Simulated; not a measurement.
Input file:

```yaml
crystal:
  periodic: [false, false, false]
  atoms:
    - {symbol: P, position_ang: [0.000000, 0.000000, 0.000000]}
    - {symbol: H, position_ang: [0.000000, 0.000000, 1.429187]}
    - {symbol: H, position_ang: [0.000000, 0.000000, -1.429187]}
basis:
  gaussian: {orbitals: cc-pVDZ}
total_charge: 1
correlation: {active_space: {ras: {orbitals: [8, 0, 20], electrons: 16, max_holes: 2, max_particles: 2}, fixed_orbitals: true}}
```

```sh
$ dft run in.yaml --threads 1 --pin off --events-out ev --progress --plain --max-ram 2393MiB
```

(1) Roughly how long does this take on 1 thread of Intel Xeon, shared host, and how much host memory?

```
284 factors; integrals over basis functions are off by at most 5.6e-4 eV
mean field evaluation 1: about -9289.9849 eV, gradient 7.3e0 eV
mean field evaluation 2: about -9289.9849 eV, gradient 7.3e0 eV
mean field evaluation 4: about -9290.1999 eV, gradient 2.6e-1 eV
mean field evaluation 8: about -9290.2002 eV, gradient 1.2e-5 eV
mean field evaluation 16: about -9290.2002 eV, gradient 3.8e-7 eV
mean field -9290.20024413 eV, -341.4085618478 hartree, gradient 2.1e-6 eV, S^2 0.000000; 2 other end points of the search recorded, 0 dependent functions left out
reference -9290.20024413 eV, -341.4085618478 hartree; 8, 8 occupied and 20, 20 virtual orbitals, 284 factors
state -9293.76773830 eV, -341.5396648403 hartree
Total energy: -9293.76773830 eV, -341.5396648403 hartree
```

Natural occupations: 2.0000 1.9999 1.9998 1.9997 1.9997 1.9666 1.9502 1.8702 0.0922 0.0504 0.0138 0.0112 0.0112 0.0084 0.0073 0.0071 0.0043 0.0028 0.0011 0.0011 0.0010 0.0007 0.0006 0.0003.

## Answers

(1) 2.2 s wall and 0.14 GiB.
